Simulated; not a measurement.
One group Y is varied and pulled off as a radical: adamantane-like cage (HSi)3(YSi)O6. Gas-phase values, no solvent. Each species was relaxed from one start; no search for lower structures was made at this level. Quantity: electronic energy of homolysis of the metal–ligand bond (relaxed doublet parts, no counterpoise, zero-point or spin–orbit term). Level 1: PBE-D3(BJ)/def2-SVP // B3LYP-D3(BJ)/def2-SVP. Level 2: CAM-B3LYP-D3(BJ)/def2-SVP // B3LYP-D3(BJ)/def2-SVP. In def2-SVP the basis set superposition error makes bonds too strong.

```json
[
 {"case": "allyl: adamantane-like cage (HSi)3(allylSi)O6", "level 1 (kcal/mol)": "83.4", "level 2 (kcal/mol)": "86.1"},
 {"case": "benzyl: adamantane-like cage (HSi)3(benzylSi)O6", "level 1 (kcal/mol)": "87.4", "level 2 (kcal/mol)": "90.8"},
 {"case": "trifluoromethyl: adamantane-like cage (HSi)3(trifluoromethylSi)O6", "level 1 (kcal/mol)": "89.0", "level 2 (kcal/mol)": "92.3"},
 {"case": "cyclopentyl: adamantane-like cage (HSi)3(cyclopentylSi)O6", "level 1 (kcal/mol)": "93.3", "level 2 (kcal/mol)": "96.2"},
 {"case": "ethyl: adamantane-like cage (HSi)3(ethylSi)O6", "level 1 (kcal/mol)": "98.6", "level 2 (kcal/mol)": "100.8"},
 {"case": "but-3-enyl: adamantane-like cage (HSi)3(but-3-enylSi)O6", "level 1 (kcal/mol)": "99.3", "level 2 (kcal/mol)": "withheld"},
 {"case": "methyl: adamantane-like cage (HSi)3(methylSi)O6", "level 1 (kcal/mol)": "104.1", "level 2 (kcal/mol)": "105.6"}
]
```

Problem. Fit level 2 = a + b·x to the 6 complete rows by least squares, with x = level 1 in kcal/mol. Give a, b and the rms residual, and predict the withheld value.

Solution. Means of the 6 rows: x̄ = 92.633, ȳ = 95.3 kcal/mol. Σ(x − x̄)² = 293.37 and Σ(x − x̄)(y − ȳ) = 270.92, so b = 0.923 and a = ȳ − b·x̄ = 9.80 kcal/mol. The rms residual is 0.38 kcal/mol. At x = 99.3 the line gives 101.5 kcal/mol. The run for but-3-enyl: adamantane-like cage (HSi)3(but-3-enylSi)O6 gave 101.7 kcal/mol, so the line is off by 0.2 kcal/mol, within twice the rms residual.

Codes: unnamed code.
